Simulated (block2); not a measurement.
**HBS (hydrogen boron sulfide) at DMRG/STO-6G**

What is the vertical singlet–triplet gap of HBS (hydrogen boron sulfide) at DMRG/STO-6G? The job is set up through a Python script.

The results are computed with block2 0.5.4.

3 further runs of the same task are left out: 3 set aside as unsound or not needed.

**1. The structure to begin with**

HBS has 3 atoms, charge 0, and is taken as a singlet. SMILES: `B=S`. Geometry: relaxed at PBE0-D4/def2-TZVP.

Bond lengths: B1–S2 1.598 Å, B1–H3 1.175 Å. Angles: S2–B1–H3 180.0°.

**2. The energy at DMRG/STO-6G**

dmrg.py

```python
import numpy as np
from pyscf import cc, dft, gto, mcscf, mp, scf
from pyblock2._pyscf.ao2mo import integrals as itg
from pyblock2.driver.core import DMRGDriver, SymmetryTypes

geom = [
    ("B", (-0.038660, -0.014560, 0.134750)),
    ("S", (0.399170, 0.147640, -1.393290)),
    ("H", (-0.360510, -0.133080, 1.258530)),
]
mol = gto.M(
    atom=geom,
    basis="sto-6g",
    verbose=3,
    max_memory=2000,
)
print("nao                      = %d" % (mol.nao))
mf = scf.RHF(mol)
mf.conv_tol = 1e-10
mf.max_cycle = 200
mf.kernel()
if not mf.converged:
    mf = mf.newton().run(mf.mo_coeff, mf.mo_occ)
print(f"E(SCF)                   = {mf.e_tot:.10f}")
ref = mf
pt = mp.MP2(ref, frozen=6).run()
mycc = cc.CCSD(ref, frozen=6)
mycc.max_cycle = 150
mycc.kernel()
print(f"MP2 total energy         = {pt.e_tot:.10f}")
if mycc.converged:
    print("E(CCSD)                  = %.10f" % (mycc.e_tot))
    print("CCSD(T) total energy     = %.10f" % (mycc.e_tot + mycc.ccsd_t()))
    print("T1                       = %.4f" % (mycc.get_t1_diagnostic()))
ks = dft.RKS(mol, xc="lda,vwn5").set(conv_tol=1e-9, verbose=3).run()
if ks.converged:
    print("E(SVWN5)                 = %.8f" % (ks.e_tot))
ks = dft.RKS(mol, xc="hse06").set(conv_tol=1e-9, verbose=3).run()
if ks.converged:
    print(f"E(HSE06)                 = {ks.e_tot:.8f}")
ks = dft.RKS(mol, xc="b3lyp").set(conv_tol=1e-9, verbose=3).run()
if ks.converged:
    print(f"E(B3LYP)                 = {ks.e_tot:.8f}")
ncas, n_elec, spin, ecore, h1e, g2e, orb_sym = itg.get_rhf_integrals(mf, ncore=6, ncas=9, pg_symm=False, g2e_symm=8)
driver = DMRGDriver(scratch="./tmp", symm_type=SymmetryTypes.SU2, stack_mem=1500 << 20, n_threads=1)
driver.initialize_system(n_sites=ncas, n_elec=n_elec, spin=spin, orb_sym=orb_sym)
mpo = driver.get_qc_mpo(h1e=h1e, g2e=g2e, ecore=ecore, iprint=1)
occs = np.array([1.8] * 5 + [0.2] * 4)
ket = driver.get_random_mps(tag="GS", bond_dim=25, nroots=1, occs=occs)
bond_dims = [25] * 2 + [50] * 3 + [100] * 4
noises = [0.0001] * 2 + [0.0001] * 3 + [1e-05] * 4 + [0]
thrds = [1e-07] * 9
e = driver.dmrg(mpo, ket, n_sweeps=15, tol=1e-07, bond_dims=bond_dims, noises=noises, thrds=thrds, iprint=1)
ms, dws, es = driver.get_dmrg_results()
print("max discarded weight     = %.3e" % (dws[-1]))
print("E(final)                 = %.10f" % (e))
dm1 = driver.get_1pdm(ket)
print("occupation numbers       =", np.round(np.linalg.eigvalsh(dm1)[::-1], 5).tolist())
c_act = mf.mo_coeff[:, 6:15]
dm_ao = c_act @ dm1 @ c_act.T + 2 * mf.mo_coeff[:, :6] @ mf.mo_coeff[:, :6].T
print("dipole moment (debye)    =", np.round(scf.hf.dip_moment(mol, dm_ao, verbose=0), 4).tolist())
print(f"largest bipartite entropy = {max(driver.get_bipartite_entanglement(ket)):.4f}")
csf, coef = driver.get_csf_coefficients(ket, cutoff=0.08, iprint=1)
print(f"c0^2                     = {np.max(np.abs(coef)) ** 2:.4f}")
ci = mcscf.CASCI(mf, 9, (5, 5))
ci.fix_spin_(ss=0)
ci.fcisolver.conv_tol = 1e-10
ci.fcisolver.max_cycle = 200
ci.kernel()
print("E(FCI)                   = %.10f" % (ci.e_tot))
```

On the command line:

```sh
$ python dmrg.py
```

Output:

```text
nao                      = 15
converged SCF energy = -421.364149347634
E(SCF)                   = -421.3641493476
E(RMP2) = -421.469113364962  E_corr = -0.104964017328262
E(SCS-RMP2) = -421.468692876875  E_corr = -0.104543529241215
E(CCSD) = -421.477726064297  E_corr = -0.1135767166629547
MP2 total energy         = -421.4691133650
E(CCSD)                  = -421.4777260643
CCSD(T) correction = -0.00641733907885357
CCSD(T) total energy     = -421.4841434034
T1                       = 0.0313
converged SCF energy = -420.482517187373
E(SVWN5)                 = -420.48251719
converged SCF energy = -422.038625124941
E(HSE06)                 = -422.03862512
converged SCF energy = -422.197371109447
E(B3LYP)                 = -422.19737111
integral symmetrize error =  0.0
integral cutoff error =  0.0
mpo terms =       3927

Build MPO | Nsites =     9 | Nterms =       3927 | Algorithm = FastBIP | Cutoff = 1.00e-20
 Site =     0 /     9 .. Mmpo =    13 DW = 0.00e+00 NNZ =       13 SPT = 0.0000 Tmvc = 0.000 T = 0.001
 Site =     1 /     9 .. Mmpo =    40 DW = 0.00e+00 NNZ =      145 SPT = 0.7212 Tmvc = 0.000 T = 0.001
 Site =     2 /     9 .. Mmpo =    62 DW = 0.00e+00 NNZ =      293 SPT = 0.8819 Tmvc = 0.000 T = 0.001
 Site =     3 /     9 .. Mmpo =    92 DW = 0.00e+00 NNZ =      475 SPT = 0.9167 Tmvc = 0.000 T = 0.001
 Site =     4 /     9 .. Mmpo =    92 DW = 0.00e+00 NNZ =     1833 SPT = 0.7834 Tmvc = 0.000 T = 0.002
 Site =     5 /     9 .. Mmpo =    62 DW = 0.00e+00 NNZ =      477 SPT = 0.9164 Tmvc = 0.000 T = 0.001
 Site =     6 /     9 .. Mmpo =    40 DW = 0.00e+00 NNZ =      289 SPT = 0.8835 Tmvc = 0.000 T = 0.001
 Site =     7 /     9 .. Mmpo =    14 DW = 0.00e+00 NNZ =      151 SPT = 0.7304 Tmvc = 0.000 T = 0.000
 Site =     8 /     9 .. Mmpo =     1 DW = 0.00e+00 NNZ =       14 SPT = 0.0000 Tmvc = 0.000 T = 0.000
Ttotal =      0.009 Tmvc-total = 0.002 MPO bond dimension =    92 MaxDW = 0.00e+00
NNZ =         3690 SIZE =        25939 SPT = 0.8577

Rank =     0 Ttotal =      0.010 MPO method = FastBipartite bond dimension =      92 NNZ =         3690 SIZE =        25939 SPT = 0.8577

Sweep =    0 | Direction =  forward | Bond dimension =   25 | Noise =  1.00e-04 | Dav threshold =  1.00e-07
Time elapsed =      0.039 | E =    -421.4288454354 | DW = 8.42587e-09

Sweep =    1 | Direction = backward | Bond dimension =   25 | Noise =  1.00e-04 | Dav threshold =  1.00e-07
Time elapsed =      0.097 | E =    -421.4589906104 | DE = -3.01e-02 | DW = 2.57754e-07

Sweep =    2 | Direction =  forward | Bond dimension =   50 | Noise =  1.00e-04 | Dav threshold =  1.00e-07
Time elapsed =      0.211 | E =    -421.4832703309 | DE = -2.43e-02 | DW = 1.46130e-04

Sweep =    3 | Direction = backward | Bond dimension =   50 | Noise =  1.00e-04 | Dav threshold =  1.00e-07
Time elapsed =      0.360 | E =    -421.4833013910 | DE = -3.11e-05 | DW = 1.38176e-04

Sweep =    4 | Direction =  forward | Bond dimension =   50 | Noise =  1.00e-04 | Dav threshold =  1.00e-07
Time elapsed =      0.528 | E =    -421.4843281389 | DE = -1.03e-03 | DW = 2.67388e-04

Sweep =    5 | Direction = backward | Bond dimension =  100 | Noise =  1.00e-05 | Dav threshold =  1.00e-07
Time elapsed =      0.792 | E =    -421.4847192884 | DE = -3.91e-04 | DW = 1.43069e-06

Sweep =    6 | Direction =  forward | Bond dimension =  100 | Noise =  1.00e-05 | Dav threshold =  1.00e-07
Time elapsed =      1.116 | E =    -421.4847995255 | DE = -8.02e-05 | DW = 8.55001e-06

Sweep =    7 | Direction = backward | Bond dimension =  100 | Noise =  1.00e-05 | Dav threshold =  1.00e-07
Time elapsed =      1.436 | E =    -421.4848056005 | DE = -6.08e-06 | DW = 8.53441e-06

Sweep =    8 | Direction =  forward | Bond dimension =  100 | Noise =  1.00e-05 | Dav threshold =  1.00e-07
Time elapsed =      1.766 | E =    -421.4848094121 | DE = -3.81e-06 | DW = 1.00919e-05

Sweep =    9 | Direction = backward | Bond dimension =  100 | Noise =  0.00e+00 | Dav threshold =  1.00e-08
Time elapsed =      2.084 | E =    -421.4848094161 | DE = -4.00e-09 | DW = 9.03447e-06

max discarded weight     = 9.034e-06
E(final)                 = -421.4848094161
occupation numbers       = [1.99765, 1.97564, 1.97054, 1.92687, 1.92687, 0.07623, 0.07623, 0.03419, 0.01577]
dipole moment (debye)    = [0.0432, 0.0157, -0.151]
largest bipartite entropy = 0.6064
DTRIE T =      0.001
Number of CSF =          5 (cutoff =      0.08)
Sum of weights of included CSF =    0.948173506698624

CSF          0 222220000  =    0.946603476856262
CSF          1 222202000  =   -0.123907299756181
CSF          2 222020200  =   -0.123906571888232
CSF          3 222+-+-00  =    0.113531159973367
CSF          4 222++--00  =   -0.092304834799698
c0^2                     = 0.8961
CASCI E = -421.484810059470  E(CI) = -21.5784364960026  S^2 = 0.0000000
E(FCI)                   = -421.4848100595
```

It took 6 s on 1 thread of Arm Neoverse V2, shared host; peak memory 0.26 GiB.

[end of part 1 of 2]
